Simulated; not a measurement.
Calculated with an electronic-structure code (gas phase, PBE0-D4/def2-TZVP geometries, no zero-point term in ΔE). CCSD(T)/CBS adds triple-zeta CCSD(T) − MP2 to the extrapolated MP2 energy (def2 sets, frozen cores). This one scheme is used for every species. Functionals use def2-TZVPP. One conformer a species, not always the lowest.

Consider the formal exchange of groups at a C–N bond: `CSC(N)F` + CH₄ → `CSC(C)F` + NH₃.

```csv
level,ΔE (kJ/mol)
r2SCAN,6.2
HF/def2-QZVPP,3.8
MP2/def2-QZVPP,-2.7
CCSD/CBS(def2),-3.2
```

(1) What does CCSD(T)/CBS give? (An estimate is asked.)

Largest T1 diagnostic among the species: 0.011.

## Answers

(1) The program gave: -2.8 kJ/mol. The listed levels differ from it by 9.0, 6.6, 0.1, -0.4 kJ/mol.

In def2-TZVPP, CCSD(T) changes the Hartree–Fock value by −5.3 kJ/mol (the triples alone add +0.4 kJ/mol) and MP2 changes it by −5.9 kJ/mol.

CCSD(T)/CBS has its own doubt, a few kJ/mol and more with outer-core shells, so smaller differences from it don't rank the levels.

Wall-clock times of runs on species here: CCSD(T)/def2-TZVPP single point (4 runs), 0.55 s to 2.6 min each. They ran on 2 to 4 threads of various AMD EPYC, Arm Neoverse and Intel Xeon processors (where recorded). Some shared hosts; development build.
